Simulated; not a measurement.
## Band gap of rhombohedral A7 Sb at several levels of theory

No measured gap is used here.

| level (code) | value (eV) | cell (Å³/atom) |
|---|---|---|
| LDA+SOC | 0.00 | 30.20 |
| PBE | 0.00 | 30.20 |
| PBE-D4 | 0.00 | 29.72 |
| r²SCAN | 0.00 | 30.20 |
| LC-ωPBE | … | 38.33 |

Q: Fill in the missing entries.

A: 
- LC-ωPBE, value (eV): 4.17

Computed values are for a static lattice. Levels without +SOC have no spin–orbit coupling; where heavier elements are present it shifts gaps, mostly down, and can invert bands. A gap of zero means that the bands touch or overlap; how far they overlap is not shown.  LC-ωPBE has no dispersion term, and in its relaxed cell the layers have moved far apart (hexagonal c = 16.35 Å, against 11.03 Å with PBE-D4). Its gap is that of these nearly separate layers, not of Sb at its real spacing, where Sb is a semimetal. Values are at the measured cell (atoms relaxed with PBEsol); PBE-D4 at the level's own relaxed cell; LC-ωPBE at the level's own relaxed cell. Cutoffs and k meshes differ between the levels. The program's density-functional and Hartree–Fock values are scalar-relativistic unless marked +SOC, with PAW data made under PBE.
